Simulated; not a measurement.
Reaction (substitution at a C–N bond): `CCCNC` + `FCSS` → `CSSCF` + `CCCN`

Calculated with an electronic-structure code (gas phase, PBE0-D4/def2-TZVP geometries, no zero-point term in ΔE). CCSD(T)/CBS is the MP2 limit (def2-TZVPP, def2-QZVPP) plus CCSD(T) − MP2 in def2-TZVPP, frozen cores. Functionals use def2-TZVPP. B3LYP here is the variant with VWN-RPA as its local correlation; programs differ in this. One conformer a species, not always the lowest.

```
             level  ΔE (kJ/mol)  difference from CCSD(T)/CBS
           PBE0-D4        -34.8                          0.8
          B3LYP-D4        -33.3                          2.3
           ωB97X-V        -32.1                          3.5
           ωB97M-V        -33.2                          2.4
            B2PLYP        -35.0                          0.6
               PBE        -37.3                         -1.7
            r2SCAN        -37.4                         -1.8
             B3LYP        -34.5                          1.1
     HF/def2-TZVPP        -30.7                          4.9
    MP2/def2-TZVPP        -35.4                          0.2
SCS-MP2/def2-TZVPP        -33.2                          2.4
   CCSD/def2-TZVPP        -30.1                          5.5
     HF/def2-QZVPP        -30.9                          4.7
    MP2/def2-QZVPP        -37.8                         -2.2
SCS-MP2/def2-QZVPP        -35.7                         -0.1
     MP2/CBS(def2)        -39.5                         -3.9
       CCSD(T)/CBS        -35.6                            0
```

Largest T1 diagnostic among the species: 0.012.

CCSD(T)/CBS has its own doubt, a few kJ/mol and more with outer-core shells, so smaller differences from it don't rank the levels.

Wall times of runs on species here (7 to 16 atoms): PBE0-D4/def2-TZVPP single point (4 runs), 1.9 to 3.6 s each; wB97X-V/def2-TZVPP single point (4 runs), 5.5 to 8 s each; B97M-V/def2-TZVPP single point (3 runs), 6 to 8.5 s each; MP2/def2-QZVPP single point (4 runs), 12 to 39 s each; PBE0-D4/def2-TZVP relaxation (4 runs), 13 to 32 s each; CCSD(T)/def2-TZVPP single point (4 runs), 46 s to 5.9 min each. They ran on 2 to 4 threads of various Arm Neoverse and Intel Xeon processors. The hosts were shared with other jobs. The program was a development build.
